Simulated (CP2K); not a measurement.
**SiPH3Cl (SMILES P[SiH]Cl) at PM3**

What is the energy difference between two shapes of SiPH3Cl at PM3? 

The results are computed with CP2K 2026.2.

2 further runs of the same task are left out: 2 that didn't finish.

## Step 1: The structure to begin with

The species is SiPH3Cl (6 atoms), meant as a doublet with charge 0. As SMILES, `P[SiH]Cl`. The shape is that of a GFN2-xTB optimisation. This is one conformer, not always the lowest.

Bond lengths: P1–Si2 2.239 Å, Si2–Cl3 2.032 Å, P1–H4 1.386 Å, P1–H5 1.384 Å, Si2–H6 1.470 Å. Angles: P1–Si2–Cl3 109.3°, P1–Si2–H6 109.1°, Cl3–Si2–H6 106.1°, Si2–P1–H4 96.3°, Si2–P1–H5 95.0°, H4–P1–H5 92.9°.

## Step 2: The energy at PM3

The input, job.inp:

```
&GLOBAL
 PROJECT job
 RUN_TYPE ENERGY
 PRINT_LEVEL MEDIUM
&END GLOBAL

&FORCE_EVAL
 METHOD QUICKSTEP
 &DFT
  CHARGE 0
  MULTIPLICITY 2
  UKS T
  &QS
   METHOD PM3
   EPS_DEFAULT 1.0E-10
   &SE
    &COULOMB
     CUTOFF [angstrom] 50
     RC_RANGE [angstrom] 0
    &END COULOMB
    &EXCHANGE
     CUTOFF [angstrom] 50
     RC_RANGE [angstrom] 0
    &END EXCHANGE
   &END SE
  &END QS
  &POISSON
   PERIODIC NONE
   POISSON_SOLVER ANALYTIC
  &END POISSON
  &SCF
   SCF_GUESS ATOMIC
   EPS_SCF 1.0E-06
   MAX_SCF 100
   &DIAGONALIZATION
    ALGORITHM STANDARD
   &END DIAGONALIZATION
   &MIXING
    METHOD DIRECT_P_MIXING
    ALPHA 0.4
   &END MIXING
  &END SCF
  &PRINT
   &MOMENTS
    PERIODIC F
    REFERENCE COM
    MAX_MOMENT 1
   &END MOMENTS
   &MO ON
    ENERGIES T
    OCCUPATION_NUMBERS T
    NDIGITS 6
    &EACH
     QS_SCF 0
    &END EACH
    ADD_LAST NUMERIC
   &END MO
   &HIRSHFELD OFF
   &END HIRSHFELD
  &END PRINT
 &END DFT
 &SUBSYS
  &CELL
   ABC [angstrom] 18.9 19.2 18.5
   PERIODIC NONE
  &END CELL
  &COORD
   P     -0.416120     0.339600    -1.149360
   Si     0.362920    -0.132060     0.895920
   Cl     1.453060    -1.845610     0.820500
   H     -1.414820    -0.622100    -1.156700
   H     -1.279720     1.333820    -0.722090
   H      1.294660     0.926350     1.311730
  &END COORD
  &TOPOLOGY
   &CENTER_COORDINATES
   &END CENTER_COORDINATES
  &END TOPOLOGY
 &END SUBSYS
&END FORCE_EVAL
```

Launch:

```
$ OMP_NUM_THREADS=1 cp2k.psmp -i job.inp -o job.out
```

The program printed:

```text
CP2K| version string:                                       CP2K version 2026.2
[...]
 GLOBAL| Method name                                                        CP2K
[...]
 GLOBAL| Run type                                                         ENERGY
[...]
                             - Atoms:                                          6
[...]
                             - Spherical basis functions:                     15
[...]
 Number of electrons:                                                         10
[...]
     1 P_Mix/Diag. 0.40E+00    0.0     0.40936656       -17.6402894650 -1.76E+01
[...]
    23 DIIS/Diag.  0.67E-07    0.0     0.00000017       -20.4576805462 -1.25E-12
  *** SCF run converged in    23 steps ***
  Core-core repulsion energy [eV]:                            629.07706221041553
  Core Hamiltonian energy [eV]:                              -811.17130107028197
  Two-electron integral energy [eV]:                         -749.17511859624608
  Electronic energy [eV]:                                   -1185.75886036840507
  Total energy [eV]:                                         -556.68179815798953
  Atomic reference energy [eV]:                               556.17475340635769
  Heat of formation [kcal/mol]:                               -11.69273067433186
[...]
 SE_DIPOLE| Moment [Debye]          1.64590253      -1.48044948      -0.46152247
 SE_DIPOLE| Derivative [a.u.]       0.00000000       0.00000000       0.00000000
 ENERGY| Total FORCE_EVAL ( QS ) energy [hartree]            -20.457680546219738
[...]
```

Run time: 0.49 s. Hardware: 1 thread of Arm Neoverse N1, shared host; peak memory 0.14 GiB.

## Step 3: The distorted shape

The input, gas.inp:

```
&GLOBAL
  PROJECT gas
  RUN_TYPE ENERGY
  PRINT_LEVEL MEDIUM
&END GLOBAL

&FORCE_EVAL
  METHOD QS
  &DFT
    MULTIPLICITY 2
    SPIN_POLARIZED T
    &QS
      METHOD PM3
      EPS_DEFAULT 1.0E-10
      &SE
        &COULOMB
          CUTOFF [angstrom] 50
          RC_RANGE [angstrom] 0
        &END COULOMB
        &EXCHANGE
          CUTOFF [angstrom] 50
          RC_RANGE [angstrom] 0
        &END EXCHANGE
      &END SE
    &END QS
    # cluster boundary conditions
    &POISSON
      PERIODIC NONE
      POISSON_SOLVER ANALYTIC
    &END POISSON
    # SCF settings
    &SCF
      SCF_GUESS ATOMIC
      EPS_SCF 1.0E-06
      MAX_SCF 100
      &DIAGONALIZATION
        ALGORITHM STANDARD
      &END DIAGONALIZATION
      &MIXING
        METHOD DIRECT_P_MIXING
        ALPHA 0.4
      &END MIXING
    &END SCF
    # extra output
    &PRINT
      &MOMENTS
        PERIODIC F
        REFERENCE COM
        MAX_MOMENT 1
      &END MOMENTS
      &MO ON
        ENERGIES T
        OCCUPATION_NUMBERS T
        NDIGITS 6
        &EACH
          QS_SCF 0
        &END EACH
        ADD_LAST NUMERIC
      &END MO
      &HIRSHFELD OFF
      &END HIRSHFELD
    &END PRINT
  &END DFT
  # atoms, cell and kinds
  &SUBSYS
    &CELL
      ABC 18.9 19.2 18.5
      PERIODIC NONE
    &END CELL
    &COORD
      P     -0.410068     0.313861    -1.166633
      Si     0.369386    -0.130008     0.878535
      Cl     1.461128    -1.869681     0.829196
      H     -1.419184    -0.602384    -1.163492
      H     -1.264838     1.339247    -0.715993
      H      1.258981     0.947161     1.311926
    &END COORD
    &TOPOLOGY
      &CENTER_COORDINATES
      &END CENTER_COORDINATES
    &END TOPOLOGY
  &END SUBSYS
&END FORCE_EVAL
```

Launch:

```
$ OMP_NUM_THREADS=1 cp2k.psmp -i gas.inp > gas.out 2>&1
```

The program printed:

```text
CP2K| version string:                                       CP2K version 2026.2
[...]
 GLOBAL| Method name                                                        CP2K
[...]
 GLOBAL| Run type                                                         ENERGY
[...]
                             - Atoms:                                          6
[...]
                             - Spherical basis functions:                     15
[...]
 Number of electrons:                                                         10
[...]
     1 P_Mix/Diag. 0.40E+00    0.0     0.41005355       -17.6441569427 -1.76E+01
[...]
    23 DIIS/Diag.  0.81E-07    0.0     0.00000030       -20.4576931263 -1.53E-12
  *** SCF run converged in    23 steps ***
  Core-core repulsion energy [eV]:                            627.14819285624753
  Core Hamiltonian energy [eV]:                              -811.11660741653861
  Two-electron integral energy [eV]:                         -745.42745184083708
  Electronic energy [eV]:                                   -1183.83033333695721
  Total energy [eV]:                                         -556.68214048070968
  Atomic reference energy [eV]:                               556.17475340635769
  Heat of formation [kcal/mol]:                               -11.70062482441864
[...]
 SE_DIPOLE| Moment [Debye]          1.61288016      -1.53970006      -0.43719502
 SE_DIPOLE| Derivative [a.u.]       0.00000000       0.00000000       0.00000000
 ENERGY| Total FORCE_EVAL ( QS ) energy [hartree]            -20.457693126348772
[...]
```

Run time: 0.49 s. Hardware: 1 thread of Arm Neoverse N1, shared host; peak memory 0.14 GiB.

## Step 4: Summary of results

At PM3:

| quantity | value |
| --- | --- |
| first shape: total energy | -20.45768 Eh |
| first shape: dipole moment | 2.26 D |
| first shape: HOMO energy (highest over α and β) | -7.94 eV |
| first shape: heat of formation | -11.7 kcal/mol |
| distorted shape: total energy | -20.45769 Eh |
| distorted shape: dipole moment | 2.27 D |
| distorted shape: HOMO energy (highest over α and β) | -7.93 eV |
| distorted shape: heat of formation | -11.7 kcal/mol |
| energy change with the atoms displaced | 0.000 eV |

**Reading.** The first shape isn't relaxed at this level, so the change isn't measured from a minimum.
